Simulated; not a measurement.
Input:
A basis named .json is the Basis Set Exchange file of that set.

Input:
```yaml
crystal:
  periodic: [false, false, false]
  atoms:
    - {symbol: Al, position_ang: [-0.00000000, -0.00000000, -0.00000000]}
    - {symbol: H, position_ang: [0.67946849, -0.42854823, 1.36068290]}
    - {symbol: H, position_ang: [-0.32995491, 1.52085440, -0.27371628]}
    - {symbol: H, position_ang: [-0.34951358, -1.09230618, -1.08696662]}
basis:
  gaussian:
    orbitals: aug-cc-pV_D+d_Z.json
magnetization: {spin_polarized: false}
correlation: {method: ccsd_t, electrons: outside_noble_gas}
output: {forces: true}
```

Q: Predict the final energy.

A: -243.74448 Eh (CCSD(T)/aug-cc-pV(D+d)Z). The basis has 59 functions.
